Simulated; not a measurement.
Relaxation of C₃H₉NO (14 atoms, charge 0, multiplicity 1), to a largest force component of 0.02 eV/Å in at most 40 steps.

Computed with UKS BLYP/6-31G.

```xyz
14
Properties=species:S:1:pos:R:3
C -1.756 -0.094 -1.190
C -0.451 -0.555 -0.751
O -0.003 0.306 0.270
C 1.371 -0.095 0.752
N 1.695 0.810 1.775
H -2.209 -0.665 -1.999
H -1.705 0.982 -1.565
H -2.471 -0.023 -0.371
H 0.256 -0.524 -1.551
H -0.535 -1.575 -0.348
H 1.231 -1.120 1.184
H 2.049 -0.079 -0.041
H 0.891 0.844 2.464
H 1.625 1.760 1.399
```

Problem. Where does it end, and by what steps?

Solution. The run converged. Limits of this set-up: no polarisation functions. After 6 steps the energy has fallen by 0.595 eV; H13 moved furthest, 0.35 Å.

```csv
step,energy less start (eV),largest force component (eV/Å),accepted
0,0.0000,2.563,yes
1,-0.4906,1.126,yes
2,-0.5783,0.450,yes
3,-0.5854,0.226,yes
4,-0.5916,0.137,yes
5,-0.5946,0.033,yes
6,-0.5949,0.008,yes
```

```xyz
14
Properties=species:S:1:pos:R:3
C -1.864 -0.079 -1.280
C -0.497 -0.581 -0.799
O -0.045 0.322 0.272
C 1.307 -0.049 0.818
N 1.715 0.866 1.839
H -2.251 -0.721 -2.091
H -1.782 0.953 -1.658
H -2.589 -0.085 -0.450
H 0.238 -0.583 -1.633
H -0.570 -1.622 -0.419
H 1.251 -1.074 1.231
H 2.036 -0.036 -0.014
H 1.153 0.840 2.692
H 1.885 1.821 1.519
```

Whether the end is a true minimum wasn't checked by a vibrational analysis.

The run took 32 s on 2 threads of Arm Neoverse N1, on a shared host, peak memory 0.18 GiB.
